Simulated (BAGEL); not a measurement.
# C2HN (SMILES C#C[N]): a chain of runs

Aim: a series of 16 runs (UHF/def2-SV(P), UHF/def2-SVP, UHF/def2-SVPD, UHF/def2-TZVP, UHF/def2-TZVPP, UHF/def2-TZVPPD, ROHF/def2-SVP) of C2HN. 

The results are computed with BAGEL 1.2.2.

4 further runs of the same task are left out: 4 set aside as unsound or not needed.

### 1 The system as given

The species is C2HN (4 atoms), meant as a triplet with charge 0. As SMILES, `C#C[N]`. Geometry: relaxed at GFN2-xTB. The run starts from this shape.

Bond lengths: C1–C2 1.271 Å, C2–N3 1.198 Å, C1–H4 1.050 Å. Angles: C1–C2–N3 179.4°, C2–C1–H4 178.8°.

### 2 A structure relaxation at UHF/def2-SV(P) (density fitting with tzvpp-jkfit, property bond length) (run 1)

The input, calc.json:

```json
{ "bagel" : [

{
  "title" : "molecule",
  "basis" : "def2-sv_p_.json",
  "df_basis" : "tzvpp-jkfit",
  "angstrom" : true,
  "geometry" : [
    { "atom" : "C", "xyz" : [      -0.395460,       0.475640,      -0.264250 ] },
    { "atom" : "C", "xyz" : [       0.356060,      -0.419630,       0.235850 ] },
    { "atom" : "N", "xyz" : [       1.073050,      -1.260060,       0.699440 ] },
    { "atom" : "H", "xyz" : [      -1.033650,       1.204050,      -0.671050 ] }
  ]
},

{
  "title" : "optimize",
  "redundant" : true,
  "maxiter" : 40,
  "method" : [
    {
      "title" : "uhf",
      "charge" : 0,
      "nopen" : 2
    }
  ]
}

]}
```

The basis set def2-SV(P) is read from a file made from the Basis Set Exchange's data (not shown).

Run with:

```bash
$ BAGEL_NUM_THREADS=1 BAGEL calc.json > calc.out
```

Output:

```text
* using 1 threads per process

  ===============================================================
  ===============================================================

  *** Geometry ***

  { "atom" : "C", "xyz" : [     -0.747311,      0.898829,     -0.499360 ] },
  { "atom" : "C", "xyz" : [      0.672856,     -0.792986,      0.445692 ] },
  { "atom" : "N", "xyz" : [      2.027771,     -2.381168,      1.321750 ] },
  { "atom" : "H", "xyz" : [     -1.953315,      2.275325,     -1.268101 ] },

  Number of auxiliary basis functions:      245

  Since a DF basis is specified, we compute 2- and 3-index integrals:
    o Being stored without compression. Storage requirement is 0.004 GB

  Number of basis functions:       44
  Number of electrons      :       20

    * METHOD: MOLECULE                             0.09

    o Connectivitiy analysis
       bond:       0     1     bond length    2.4025 bohr
       bond:       0     3     bond length    1.9850 bohr
       bond:       1     2     bond length    2.2640 bohr
      Redundant internal coordinate generated (dim = 6)
    * Use approximate Hessian for optimization
    o Connectivitiy analysis
       bond:       0     1     bond length    2.4025 bohr
       bond:       0     3     bond length    1.9850 bohr
       bond:       1     2     bond length    2.2640 bohr
      Redundant internal coordinate generated (dim = 6)

  *** Open-shell HF ***

  === Nuclear Repulsion ===
    47.9786139174

      * DIIS with orbital gradients will be used.

  === UHF iteration (def2-sv_p_.json) ===
      0       -130.41999069          0.04129274           0.03
      1       -130.49028714          0.03663039           0.02
      2       -130.51659655          0.03094743           0.03
      3       -130.55739467          0.00218300           0.03
      4       -130.56339050          0.00124245           0.03
      5       -130.56600796          0.00091012           0.02
      6       -130.56883677          0.00051065           0.03
      7       -130.56912925          0.00018515           0.03
      8       -130.56915060          0.00006988           0.03
      9       -130.56916039          0.00002111           0.03
     10       -130.56916089          0.00000970           0.02
     11       -130.56916119          0.00000182           0.02
     12       -130.56916120          0.00000074           0.03
     13       -130.56916120          0.00000028           0.03
     14       -130.56916120          0.00000007           0.02
     15       -130.56916120          0.00000003           0.03
     16       -130.56916120          0.00000001           0.02
     17       -130.56916120          0.00000001           0.02
    * SCF iteration converged.

    * S^2 (UHF) is 2.3435

    * Permanent dipole moment:
           (    0.740476,    -0.863007,     0.478996) a.u.

  * Gradient computed with                              0.64

  === Convergence status ===

                         Maximum     Tolerance   Converged?
  * Gradient            0.021343      0.000300           No
  * Displacement        0.031094      0.001200           No
  * Energy change    -130.569161      0.000001           No

  *** Geometry optimization started ***
     iter         energy               grad rms       time

      1       -130.56916120          0.01159220        1.20
      2       -130.57053037          0.00281924        1.27
      3       -130.57062417          0.00143026        1.02
      4       -130.57064003          0.00026753        0.90
      5       -130.57064076          0.00018170        1.14
      6       -130.57064564          0.00049412        1.27
      7       -130.57065834          0.00089422        1.19
      8       -130.57061739          0.00058957        1.20
      9       -130.57061156          0.00057717        1.17
     10       -130.57068996          0.00082573        1.20
     11       -130.56927109          0.01251517        1.29
     12       -130.56989929          0.01890576        1.17
     13       -130.56867768          0.02351676        1.28
     14       -130.57220949          0.00716986        1.39
     15       -130.57260118          0.00256697        1.37
     16       -130.57261923          0.00216922        1.22
     17       -130.57263125          0.00211239        1.18
     18       -130.57267798          0.00252885        1.13
     19       -130.57269565          0.00202845        1.24
     20       -130.57269610          0.00201857        1.18
     21       -130.57269548          0.00202423        1.20
     22       -130.57269778          0.00201296        1.04
     23       -130.57266858          0.00212824        1.14
     24       -130.57253380          0.00254185        1.17
     25       -130.57258863          0.00236970        1.11
     26       -130.57259392          0.00236180        1.18
     27       -130.57262773          0.00225780        1.29
     28       -130.57262707          0.00225650        1.07
     29       -130.57260783          0.00231626        1.09
     30       -130.57267463          0.00209650        1.32
     31       -130.57254960          0.00249622        1.27
     32       -130.57257040          0.00242663        1.18
     33       -130.57259358          0.00236434        1.20
     34       -130.57261882          0.00229141        1.17
     35       -130.57265549          0.00217306        1.24
     36       -130.57260759          0.00231650        1.21
     37       -130.57253055          0.00254062        1.24
     38       -130.57239358          0.00288559        1.34
     39       -130.57298515          0.00150868        1.31

  *** Geometry ***

  { "atom" : "C", "xyz" : [     -0.798805,      0.959939,     -0.533347 ] },
  { "atom" : "C", "xyz" : [      0.677789,     -0.814187,      0.467349 ] },
  { "atom" : "N", "xyz" : [      2.175723,     -2.325584,      1.239792 ] },
  { "atom" : "H", "xyz" : [     -2.709621,      1.646782,     -0.620416 ] },

    * METHOD: OPTIMIZE                            46.79

  ===============================================================
```

Run time: 47 s. Hardware: 1 thread of Intel Xeon at 2.50GHz (Skylake/Cascade Lake), shared host; peak memory 0.08 GiB.

The iterations ended before the threshold was met.

### 3 A structure relaxation at UHF/def2-SVP (density fitting with tzvpp-jkfit, property bond length) (run 2)

The input, input.json:

```json
{ "bagel": [

{
  "title": "molecule",
  "basis": "svp",
  "df_basis": "tzvpp-jkfit",
  "angstrom": true,
  "geometry": [
    { "atom": "C", "xyz": [   -0.395460,    0.475640,   -0.264250 ] },
    { "atom": "C", "xyz": [    0.356060,   -0.419630,    0.235850 ] },
    { "atom": "N", "xyz": [    1.073050,   -1.260060,    0.699440 ] },
    { "atom": "H", "xyz": [   -1.033650,    1.204050,   -0.671050 ] }
  ]
},
{
  "title": "optimize",
  "redundant": true,
  "maxiter": 40,
  "method": [
    {
      "title": "uhf",
      "nopen": 2
    }
  ]
}

]}
```

Run with:

```bash
$ BAGEL_NUM_THREADS=1 BAGEL input.json > input.out
```

Output:

```text
* using 1 threads per process

  ===============================================================
  ===============================================================

  *** Geometry ***

  { "atom" : "C", "xyz" : [     -0.747311,      0.898829,     -0.499360 ] },
  { "atom" : "C", "xyz" : [      0.672856,     -0.792986,      0.445692 ] },
  { "atom" : "N", "xyz" : [      2.027771,     -2.381168,      1.321750 ] },
  { "atom" : "H", "xyz" : [     -1.953315,      2.275325,     -1.268101 ] },

  Number of auxiliary basis functions:      245

  Since a DF basis is specified, we compute 2- and 3-index integrals:
    o Being stored without compression. Storage requirement is 0.004 GB

  Number of basis functions:       47
  Number of electrons      :       20

    * METHOD: MOLECULE                             0.14

    o Connectivitiy analysis
       bond:       0     1     bond length    2.4025 bohr
       bond:       0     3     bond length    1.9850 bohr
       bond:       1     2     bond length    2.2640 bohr
      Redundant internal coordinate generated (dim = 6)
    * Use approximate Hessian for optimization
    o Connectivitiy analysis
       bond:       0     1     bond length    2.4025 bohr
       bond:       0     3     bond length    1.9850 bohr
       bond:       1     2     bond length    2.2640 bohr
      Redundant internal coordinate generated (dim = 6)

  *** Open-shell HF ***

  === Nuclear Repulsion ===
    47.9786139174

      * DIIS with orbital gradients will be used.

  === UHF iteration (svp) ===
      0       -130.42526868          0.03869789           0.03
      1       -130.49428975          0.03474988           0.03
      2       -130.52047762          0.02920926           0.03
      3       -130.56104889          0.00211706           0.03
      4       -130.56703646          0.00123385           0.03
      5       -130.56961638          0.00089236           0.03
      6       -130.57246337          0.00048146           0.03
      7       -130.57274194          0.00018064           0.03
      8       -130.57276629          0.00007194           0.03
      9       -130.57277482          0.00002082           0.04
     10       -130.57277513          0.00000895           0.03
     11       -130.57277537          0.00000165           0.03
     12       -130.57277537          0.00000072           0.02
     13       -130.57277538          0.00000030           0.03
     14       -130.57277538          0.00000007           0.03
     15       -130.57277538          0.00000002           0.03
     16       -130.57277538          0.00000001           0.03
     17       -130.57277538          0.00000001           0.05
    * SCF iteration converged.

    * S^2 (UHF) is 2.3430

    * Permanent dipole moment:
           (    0.740134,    -0.862175,     0.478509) a.u.

  * Gradient computed with                              0.79

  === Convergence status ===

                         Maximum     Tolerance   Converged?
  * Gradient            0.021262      0.000300           No
  * Displacement        0.031027      0.001200           No
  * Energy change    -130.572775      0.000001           No

  *** Geometry optimization started ***
     iter         energy               grad rms       time

      1       -130.57277538          0.01159026        1.48
      2       -130.57414092          0.00280887        1.37
      3       -130.57423406          0.00142417        1.31
      4       -130.57424973          0.00026471        1.26
      5       -130.57425043          0.00017698        1.29
      6       -130.57425477          0.00046670        1.38
      7       -130.57426515          0.00080598        1.42
      8       -130.57423206          0.00051483        1.30
      9       -130.57422630          0.00052779        1.12
     10       -130.57429754          0.00084774        1.17
     11       -130.57431022          0.00873973        1.39
     12       -130.57181267          0.01275680        1.41
     13       -130.57410718          0.00417795        1.34
     14       -130.57364394          0.00329807        1.37
     15       -130.57398852          0.00980532        1.43
     16       -130.56959570          0.01567666        1.45
     17       -130.57093628          0.00938699        1.42
     18       -130.57027757          0.01467633        1.41
     19       -130.56853382          0.03716766        1.41
     20       -130.57489629          0.01173322        1.09
     21       -130.57607153          0.00738897        1.36
     22       -130.57021984          0.02747752        1.09
     23       -130.57588520          0.00717869        1.29
     24       -130.57622923          0.00367024        0.98
     25       -130.57636799          0.00126047        1.20
     26       -130.57623072          0.00233936        1.04
     27       -130.57644332          0.00092812        1.35
     28       -130.57645472          0.00068338        1.26
     29       -130.57643041          0.00210108        1.28
     30       -130.57645845          0.00003238        1.22

  *** Geometry ***

  { "atom" : "C", "xyz" : [     -0.796300,      0.956967,     -0.531694 ] },
  { "atom" : "C", "xyz" : [      0.676492,     -0.815484,      0.469895 ] },
  { "atom" : "N", "xyz" : [      2.157105,     -2.357695,      1.199414 ] },
  { "atom" : "H", "xyz" : [     -2.586533,      1.897175,     -0.362964 ] },

    * METHOD: OPTIMIZE                            38.87

  ===============================================================
```

Wall time 40 s (1 thread of Intel Xeon at 2.50GHz (Skylake/Cascade Lake), shared host); peak memory 0.08 GiB.

Step by step:

| step | energy from the first frame kept (eV) | largest force (eV/Å) |
| --- | --- | --- |
| 0 | 0.0000 | 1.5574 |
| 2 | -0.0397 | 0.1536 |
| 4 | -0.0401 | 0.0241 |
| 6 | -0.0405 | 0.0976 |
| 8 | -0.0395 | 0.0711 |
| 10 | -0.0418 | 0.9234 |
| 12 | -0.0362 | 0.5346 |
| 14 | -0.0330 | 1.4282 |
| 16 | 0.0500 | 1.0043 |
| 18 | 0.1154 | 5.0989 |
| 20 | -0.0897 | 0.8887 |
| 22 | -0.0846 | 0.9688 |
| 24 | -0.0978 | 0.1665 |
| 26 | -0.0998 | 0.1191 |
| 28 | -0.0995 | 0.2711 |
| 29 | -0.1002 | 0.0046 |

After the run. Bond lengths: C1–C2 1.330 Å, C2–N3 1.195 Å, C1–H4 1.074 Å. Angles: C1–C2–N3 174.0°, C2–C1–H4 144.2°.

Runs 3 to 9 aren't shown in full; the table further down has their settings and results.

[end of part 1 of 2]
